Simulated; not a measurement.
Rock-salt CdO was calculated with r²SCAN (PAW).

Settings: plane-wave cutoff 500 eV, 10×14×1 k mesh (along the axes of the cell as run), Fermi–Dirac smearing 0.05 eV, scalar-relativistic PAW data made under PBE.

Question: Predict the surface energy of the (110) face and work function of the (110) face.

Answer: 
* **surface energy of the (110) face**: 1.50 J/m²
* **work function of the (110) face**: 4.93 eV

The slab of 16 atoms is relaxed and unreconstructed.

Static lattice: no zero-point or thermal effects.
